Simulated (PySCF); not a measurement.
# Telling isomers of C$_{3}$H$_{7}$N apart by NMR

- PBE0-D3(BJ)/def2-SVP structure
- PBE0/pcSseg-1 with gauge-including orbitals
- couplings computed with B3LYP/pcJ-1 (spin–dipole term left out of most H,H and C,H couplings)
- code: PySCF 2.14
- non-relativistic Hamiltonian, one averaged value for each set of equivalent atoms, one computed conformer, isolated molecule

δ = σ(ref) − σ, references computed at the same level: $^{1}$H and $^{13}$C vs TMS. Multiplet labels drop J under 1 Hz and among equivalent protons, and merge close values. Unscaled 3J(H,H) run several per cent high. Shifts are as computed. Against solution values, carbons near 30 ppm lie about +2 ppm off and those near 130 ppm about +5 ppm. Of 1211 compounds with measured shifts, 218 miss one by over three times the rms of a fit or turn the order of signals round; such compounds aren't used in these exercises. OH and NH positions are gas-phase values without hydrogen bonding to other molecules.

(1) Tabulate the signals of `C[C@@H]1CN1`, `C/C=N\C` and their relative energies.

(2) What is the quickest way to tell C[C@@H]1CN1 from C/C=N\C?

Answers

(1) 
```tsv
SMILES	carbon types	δC	δH	E rel. (kcal/mol)
C[C@@H]1CN1	1×CH 1×CH2 1×CH3	26.5, 25.0, 22.9	1.54 (qdd, 1H), 1.43 (d, 1H), 1.13 (d, 3H), 1.05 (d, 1H), -1.34 (br s, 1H)	7.1
C/C=N\C	1×CH 2×CH3	168.1, 37.4, 17.1	7.61 (qq, 1H), 3.25 (dq, 3H), 1.69 (dq, 3H)	0.0
```

Energies are electronic energies at PBE0/pcSseg-1 on these geometries, without zero-point or thermal terms, each for the one conformer computed, which needn't be the lowest.

(2) Both give the same number of carbon signals, but DEPT or the intensities differ. The first has an aziridine ring carbon (CH2) at 26.5 ppm, the second a C=N carbon (CH) at 168.1 ppm. In the proton spectra the most deshielded non-exchanging signals are 1.54 (qdd, J = 6.0, 4.8, 2.8 Hz, 1H) and 7.61 (qq, J = 6.2, 2.9 Hz, 1H).

Wall times with 11 atoms in the input: PBE0/pcSseg-1 NMR shielding (2 runs), 5.5 to 6.4 s each; B3LYP/pcJ-1 indirect spin-spin coupling (2 runs), 12 s each. They ran on one thread of Arm Neoverse V1 (where recorded). Each time covers all that its run computed. Some hosts were shared with other jobs, which can slow a run.
